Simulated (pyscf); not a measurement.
## Routes from HCl + Cl–GaH–Cl

The steps listed break two bonds (row 1) or three (row 2) and form two. Each was searched with GFN2-xTB (tblite) first. Optimised with ωB97X-D3(BJ)/def2-SVP in PySCF. Energies: ωB97M-D3(BJ)/def2-TZVP, kcal/mol, from the separated reactants, singlet surface; ΔG‡ with ideal gas, 1 atm, RRHO with modes under 100 cm⁻¹ raised to 100, one conformer, R ln 2 for chiral ones without a mode under 150 cm⁻¹.

```csv
products,type,ΔE‡,ΔE,ΔG‡ 298 K,ΔG‡ 900 K,ν‡ (cm⁻¹)
Cl–Ga(Cl)–Cl + H₂,four-centre exchange,13.3,-19.1,22.3,42.3,1177i
HCl + Cl–Ga [singlet] + HCl,multi-bond step,37.2,+23.7,44.6,63.9,1216i
```

Row 1: On the reactant side the descent ends in an adduct with a Cl–Ga contact, 7.3 kcal/mol under the separated species and 17.5 kcal/mol under the saddle at ωB97X-D3(BJ)/def2-TZVP. Row 2: On the reactant side the descent ends in an adduct with a Cl–Ga contact (not fully relaxed), 8.9 kcal/mol under the separated species and 47.5 kcal/mol under the saddle at ωB97X-D3(BJ)/def2-TZVP. On the product side the descent ends in a bound adduct, 8.3 kcal/mol under the separated species and 16.8 kcal/mol under the saddle at ωB97X-D3(BJ)/def2-TZVP. 

Plain bond fissions and candidates not yet searched are not listed, and one of them may be faster. Each barrier is that of the saddle found; lower ones may exist. Elements up to Kr have no core potential and no relativistic terms here.
